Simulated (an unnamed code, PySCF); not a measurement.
Species: sum formula BNH2Cl, charge 0, multiplicity 2. It need not be the lowest isomer of its formula. SMILES: N[B]Cl
Structure (B3LYP-D3(BJ)/def2-TZVP (unnamed code) minimum search):
```
N
H 1 1.0062
H 1 1.0119 2 114.13
B 1 1.3777 2 122.40 3 -180.00
Cl 4 1.7548 1 124.58 2 180.00
```
Charge 0, spin multiplicity 2.


Property: enthalpy of formation at 298 K (from the atomisation energy, B3LYP-D3(BJ)/def2-TZVP harmonic zero-point and thermal terms from the unnamed code, and the atoms' enthalpies of formation in the G2/97 table, which holds older values for B and Si; no spin-orbit terms, and no core term in the frozen-core levels), in kJ/mol. Correlated levels leave the core frozen unless marked. Open shells are spin-unrestricted. No spin-orbit coupling. No relativistic terms. The coupled-cluster limit lacks core correlation, which all-electron functionals hold. CBS(X,Y): correlation extrapolated as X^-3; Hartree-Fock from the larger set. [CCSD(T)-MP2]/basis is that difference in the basis named.

```tsv
level	program	enthalpy of formation at 298 K (kJ/mol)	minus last row
HF/def2-TZVPD	PySCF	452.4	471.4
BLYP/def2-TZVPD	unnamed code	-32.6	-13.6
TPSS-D3(BJ)/def2-TZVPD	PySCF + dftd3	-50.5	-31.5
TPSS-D4/def2-TZVPD	PySCF + dftd4	-50.6	-31.6
M06-L/def2-TZVPD	PySCF	-33.6	-14.6
PBE0/STO-3G	unnamed code	-241.7	-222.7
PBE0/6-31G*	unnamed code	-25.1	-6.1
PBE0-D3(BJ)/def2-TZVP	unnamed code + dftd3	-55.4	-36.4
PBE0/def2-TZVP	unnamed code	-48.8	-29.8
BHLYP-D3(BJ)/def2-TZVPD	unnamed code + dftd3	18.1	37.1
TPSSh/def2-TZVPD	PySCF	-29.9	-10.9
r2SCAN0/def2-TZVPD	unnamed code	-20.4	-1.4
HSE06-D4/def2-TZVPD	unnamed code + dftd4	-58.3	-39.3
CAM-B3LYP-D3(BJ)/def2-TZVPD	unnamed code + dftd3	-45.8	-26.8
CAM-B3LYP-D4/def2-TZVPD	unnamed code + dftd4	-45.9	-26.9
SCS-MP2/cc-pV(Q+d)Z	unnamed code	-31.9	-12.9
CCSD/cc-pV(T+d)Z	unnamed code	70.1	89.1
CCSD(T)/STO-3G	unnamed code	115.2	134.2
RI-MP2/CBS(cc-pV(T+d)Z,cc-pV(Q+d)Z)+[CCSD(T)-MP2]/cc-pV(D+d)Z	unnamed code	-19.5	-0.5
RI-MP2/CBS(cc-pV(T+d)Z,cc-pV(Q+d)Z)+[CCSD(T)-MP2]/cc-pV(T+d)Z	unnamed code	-18.0	1.0
CCSD(T)/CBS(cc-pV(T+d)Z,cc-pV(Q+d)Z)	unnamed code	-19.0	0.0
```
